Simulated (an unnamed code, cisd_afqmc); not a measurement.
System: NO, charge 0, doublet. NO (SMILES O=[N], doublet).
B3LYP-D3(BJ)/def2-TZVP minimum from the unnamed code:
```
N
O 1 1.1449
```
Charge 0, spin multiplicity 2.

Atomisation energy term by term, kcal/mol (programs: unnamed code, cisd_afqmc). UHF or UKS for unpaired electrons; spin-orbit terms are left out. Cores are frozen in correlated methods. Rows without X2C or -DK are non-relativistic. AFQMC/CISD: phaseless, guided by CISD from CCSD amplitudes; bars are statistical, one sigma. Outlying blocks are dropped, and bars are widened where a walk drifts. Over all cases where full CI ran beside it in this data, AFQMC minus full CI had a median of +0.1 mEh and passed +0.4 mEh in a tenth of the cases. CBS(X,Y): correlation extrapolated as X^-3, Hartree-Fock from the larger set (Q,5: extrapolated as (X+1)exp(-9√X)). A bracket is a step between two methods taken in the basis named. '+ core + X2C': CCSD(T) terms for core correlation (cc-pwCVTZ) and scalar relativity (cc-pVTZ-DK). The UHF reference of NO ([N]=O, doublet) is spin-contaminated (<S^2> up to 0.04 over the pure value in the sets run).

| term | basis | kcal/mol |
|---|---|---|
| Hartree-Fock | CBS(cc-pVQZ,cc-pV5Z) | 54.15 |
| CCSD correlation | CBS(cc-pVQZ,cc-pV5Z) | 88.39 |
| (T) | CBS(cc-pVQZ,cc-pV5Z) | 9.02 |
| CCSDT(Q) - CCSD(T) | cc-pVQZ | 0.62 |
| CCSDTQ - CCSDT(Q) | cc-pVDZ | -0.14 |
| core correlation | cc-pwCVTZ | 0.59 |
| scalar relativity | X2C, cc-pVTZ-DK | -0.19 |
| minus zero-point energy | B3LYP-D3(BJ)/def2-TZVP, harmonic | -2.83 |
| sum: D0 |  | 149.6 |

The step beyond CCSD(T) by other levels: CCSDTQ in cc-pVDZ 0.90; AFQMC/CISD in cc-pVDZ 0.28 ± 0.22; CCSDT(Q) in cc-pVDZ 1.04; AFQMC/CISD in cc-pVTZ 0.06 ± 0.17; CCSDT(Q) in cc-pVTZ 0.65; AFQMC/CISD in cc-pVQZ 0.04 ± 0.32 kcal/mol.
